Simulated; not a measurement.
The input, for the program:

```yaml
crystal:
  periodic: [false, false, false]
  atoms:
    - {symbol: C, position_ang: [0.064587, 0.117110, -0.439729]}
    - {symbol: P, position_ang: [-0.100306, 0.488574, 1.164469]}
    - {symbol: Ga, position_ang: [-0.023684, 0.328192, -2.444246]}
    - {symbol: H, position_ang: [0.059403, -0.933876, 1.719506]}
basis:
  gaussian: {orbitals: STO-3G}
magnetization: {spin_polarized: false, initial_magnetization: 7}
correlation: {active_space: {ras: {orbitals: [23, 7, 3], electrons: 53, max_holes: 2, max_particles: 2}, fixed_orbitals: true}}
```

```sh
$ dft run in.yaml --threads 1 --pin off --events-out ev --progress --plain --max-ram 2393MiB
```

Task: How does this run end?

Result: Converged. The settings were drawn as a stress test.
```
350 factors; integrals over basis functions are off by at most 4.5e-5 eV
mean field evaluation 1: about -61867.9438 eV, gradient 7.3e1 eV
mean field evaluation 2: about -61868.0072 eV, gradient 7.3e1 eV
mean field evaluation 4: about -61790.4052 eV, gradient 8.6e1 eV
mean field evaluation 8: about -61922.6898 eV, gradient 5.1e0 eV
mean field evaluation 16: about -61923.0910 eV, gradient 2.4e-1 eV
mean field evaluation 32: about -61923.1772 eV, gradient 2.9e-5 eV
mean field evaluation 64: about -61923.1772 eV, gradient 6.8e-6 eV
mean field evaluation 96: about -61923.1772 eV, gradient 1.0e-6 eV
mean field evaluation 128: about -61923.1772 eV, gradient 4.6e-3 eV
mean field evaluation 160: about -61921.3521 eV, gradient 6.3e0 eV
mean field evaluation 192: about -61923.1772 eV, gradient 4.6e-6 eV
mean field evaluation 224: about -61923.1772 eV, gradient 1.5e-6 eV
mean field evaluation 256: about -61923.0786 eV, gradient 2.0e-1 eV
mean field -61923.17720608 eV, -2275.6347892863 hartree, gradient 2.4e-10 eV, S^2 15.750000; 10 other end points of the search recorded, 0 dependent functions left out
reference -61923.17720608 eV, -2275.6347892863 hartree; 30, 23 occupied and 3, 10 virtual orbitals, 350 factors
state -61925.44916299 eV, -2275.7182821629 hartree
Total energy: -61925.44916299 eV, -2275.7182821629 hartree
```

Time and hardware: the run behind this (4 atoms in its input) needed 20 s (wall time) on one thread of Arm Neoverse V1. The host was shared with other jobs. The program was a development build.
